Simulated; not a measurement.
Input:

Input:
```yaml
crystal:
  periodic: [false, false, false]
  atoms:
    - {symbol: S, position_ang: [-0.00000000, -0.00000000, -1.55168481]}
    - {symbol: C, position_ang: [0.00000000, 0.00000000, 0.00000000]}
    - {symbol: S, position_ang: [0.00000000, 0.00000000, 1.55168481]}
basis:
  gaussian:
    orbitals: def2-SVP
hamiltonian:
  xc: {name: PBE0}
total_charge: 1
magnetization: {spin_polarized: true, initial_magnetization: 1}
```

### Question
Predict the final energy.

### Answer
-833.51472 Eh (PBE0/def2-SVP). The basis has 50 functions.
